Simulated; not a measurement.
Reaction (formal exchange of groups at a C–C bond): `CC(Cl)CF` + `C=C` → `C=CC(C)Cl` + `CF`

Isolated molecules relaxed with PBE0-D4/def2-TZVP; ΔE leaves out vibrations. CBS: MP2 limit from def2 TZ/QZ plus the TZ coupled-cluster correction, frozen cores. This one scheme is used for every species. Each species was taken in one conformer, which may not be the lowest.

```json
{"species": "`CC(Cl)CF`", "HF/def2-QZVPP energy (Eh)": "-676.16076"}
{"species": "`C=C`", "HF/def2-QZVPP energy (Eh)": "-78.07027"}
{"species": "`C=CC(C)Cl`", "HF/def2-QZVPP energy (Eh)": "-615.12004"}
{"species": "`CF`", "HF/def2-QZVPP energy (Eh)": "-139.10888"}
```

Work out ΔE.

ΔE = (-615.12004) + (-139.10888) − (-676.16076) − (-78.07027) = 0.00211 Eh = +1.3 kcal/mol. CCSD(T)/CBS gives +0.9 kcal/mol.

Largest T1 diagnostic among the species: 0.011.

Leaving LDA and LC-ωPBE aside and taking each functional with its dispersion term where it has one, the values, not all of them listed here, spread over 1.9 kcal/mol, from revPBE-D4 to ωB97M-V. At CCSD(T), def2-SVP lies +1.1 kcal/mol from the extrapolated value and def2-TZVPP +0.1 kcal/mol.

Wall-clock times of runs on species here (5 to 12 atoms): revPBE-D4/def2-TZVPP single point (4 runs), 0.45 to 3.1 s each; CCSD(T)/def2-TZVPP single point (4 runs), 1.5 s to 4.3 min each. They ran on 2 to 4 threads of various AMD EPYC and Arm Neoverse processors (where recorded). Some hosts were shared with other jobs. The program was a development build.
